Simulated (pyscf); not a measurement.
Optimised with ωB97X-D3(BJ)/def2-SVP in PySCF.

**Question.** Estimate the classical barrier height and the reaction energy of HO–SiH₃ + HO–Hf(OH)(OH)–Cl → HO–SiH₂–O–Hf(OH)(OH)–Cl + H₂ at ωB97M-D3(BJ)/def2-TZVP. The step runs on the singlet surface, breaks H–O, Hf–O, H–Si and forms Hf–O, H–H, O–Si; take the separated reactants as zero.

**Answer.** ΔE‡ = 11.9 kcal/mol, ΔE = -25.7 kcal/mol. Zero-point energy shifts the barrier by -0.5 kcal/mol. It is a multi-bond step, with an imaginary mode of 1548i cm⁻¹. On the reactant side the descent ends in an adduct with a Hf–O, O–Si contact, 17.8 kcal/mol under the separated species and 25.1 kcal/mol under the saddle at ωB97X-D3(BJ)/def2-TZVP. On the product side the descent ends in a loose adduct of H₂ with the other product, 1.1 kcal/mol under the separated species and 40.1 kcal/mol under the saddle at ωB97X-D3(BJ)/def2-TZVP. What is counted as formed (Hf–O, O–Si) is already present as a longer contact in the reactant adduct; forming that adduct is a step of its own. What is counted as broken (Hf–O) persists as a longer contact within the Hf product, also once H₂ has left. At the saddle there is also a short H–Si contact that neither side keeps. At ωB97X-D3(BJ)/def2-TZVP the barrier from the zero used here is 7.2 kcal/mol. HO–SiH₂–O–Hf(OH)(OH)–Cl is closed into a ring by a dative contact from the silanol O to Hf, which also brings Si near Hf. This is the saddle that the search found; another between the same sides may lie lower. Elements past Kr carry the def2 core potentials, without spin-orbit coupling.
